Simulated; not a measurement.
Born–Oppenheimer molecular dynamics of CH5OSi (8 atoms, charge 1, multiplicity 1). It starts at the highest image of a converged band. Of that band: Neighbouring images differ by up to 2.1 eV, so the band resolves the path poorly. A vibrational analysis at the climbing image gives one clearly imaginary mode, 1920i cm⁻¹: a first-order saddle point.

The calculation used an electronic-structure code, RKS B3LYP/def2-SVPD.

```
ensemble                      : NVE (velocity Verlet)
time step                     : 0.5 fs
steps asked                   : 200
starting velocities drawn for : 100 K
seed                          : 4330
```

First frame:

```xyz
8
Properties=species:S:1:pos:R:3
O -1.006 0.372 -1.244
C 0.113 0.721 -0.532
Si 0.704 -0.362 0.961
H -1.653 -0.395 -1.159
H -0.614 1.292 -1.700
H 0.662 0.606 2.084
H 2.070 -0.756 0.539
H -0.277 -1.478 1.052
```

Task: What does the run give?

Result: The run went to its last step.

```json
{
 "steps done": "200",
 "time covered": "100 fs",
 "mean temperature over the second half": "678 K",
 "spread of the potential energy over the second half": "19.9 meV per atom",
 "mean potential energy of the second half above the start": "-56.1 meV per atom"
}
```

The conserved energy stayed within 0.52 meV per atom of its start (net change -0.18 meV per atom), so the integration is sound. The kinetic energy rose, since the run started high on the potential surface and went downhill. A run of 0.1 ps of so small a system gives no equilibrium averages. The orbitals stay closed-shell, which can raise the energy where a bond breaks towards radicals; this wasn't checked here.

Task: What happens to the structure?

Result: Between its relaxed ends the band would form O1–H5 and break C2–H5. These pairs go: O1–H5 1.10 → 0.93 Å, C2–H5 1.49 → 2.00 Å. In the last frame they stand as after the step (other bonds may differ from the relaxed reactants and products). It ends as one piece, CH5OSi (total charge +1). Pairs count as bonded within 1.25 times the sum of covalent radii (0.12 Å more for H–H). This is one draw of velocities; another would differ in detail.

Task: How do temperature and energy run in time?

Result: 
```tsv
time (fs)	T (K)	potential energy less start (eV)	conserved less start (meV/atom)
0.0	100	0.000	0.00
3.0	68	0.025	0.04
6.0	80	0.015	0.02
9.0	142	-0.032	0.09
12.0	581	-0.373	0.04
15.0	1218	-0.870	-0.35
18.0	778	-0.526	0.01
21.0	576	-0.370	-0.10
24.0	495	-0.305	0.20
27.0	677	-0.450	-0.27
30.0	583	-0.374	0.02
33.0	834	-0.570	-0.15
36.0	989	-0.693	-0.51
39.0	399	-0.231	0.11
42.0	302	-0.158	-0.15
45.0	808	-0.552	-0.41
48.0	1011	-0.707	-0.03
51.0	1010	-0.708	-0.36
54.0	663	-0.439	-0.27
57.0	318	-0.168	0.13
60.0	570	-0.367	-0.31
63.0	567	-0.361	0.10
66.0	868	-0.596	-0.14
69.0	834	-0.570	-0.09
72.0	577	-0.368	0.24
75.0	721	-0.484	-0.24
78.0	694	-0.460	0.02
81.0	775	-0.525	-0.29
84.0	457	-0.278	-0.16
87.0	378	-0.215	0.05
90.0	582	-0.376	-0.26
93.0	665	-0.439	-0.18
96.0	830	-0.566	0.06
99.0	1153	-0.820	-0.41
```

The run took 6.3 min on 2 threads of Arm Neoverse V1, on a shared host, peak memory 0.21 GiB.
